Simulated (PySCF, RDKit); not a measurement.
Constitutional and geometric isomers with formula C4H6. Isolated molecules, 0 K electronic values unless said otherwise. One relaxed conformer stands for each flexible species; it need not be the lowest. Strings in code marks are SMILES.

Quantity: electronic energy of isomers of C4H6 relative to `C=CC=C` (C–C–C–C torsion 180°), in eV. Force-field values (RDKit) are differences of steric energies, which aren't made for comparing isomers with other bonds.

Level 1: B3LYP/3-21G // B3LYP-D3(BJ)/def2-TZVP (PySCF)
Level 2: PBE/6-31G* // B3LYP-D3(BJ)/def2-TZVP (PySCF)
Level 3: frozen-core MP2/6-31G* // B3LYP-D3(BJ)/def2-TZVP (PySCF)
Level 4: MMFF94, relaxed from the DFT geometry (RDKit)

```csv
species,level 1,level 2,level 3,level 4
`CC1C=C1`,1.85,1.33,1.29,1.42
`C#CCC`,0.55,0.72,0.429,-0.183
`C=C1CC1`,1.02,0.63,0.70,0.284
`C1=CCC1`,0.67,0.322,0.330,0.196
`C=C=CC`,0.428,0.406,0.52,-0.330
`CC#CC`,0.285,0.368,0.200,-0.099
`C1[C@H]2C[C@@H]12`,1.78,0.85,0.87,0.56
```
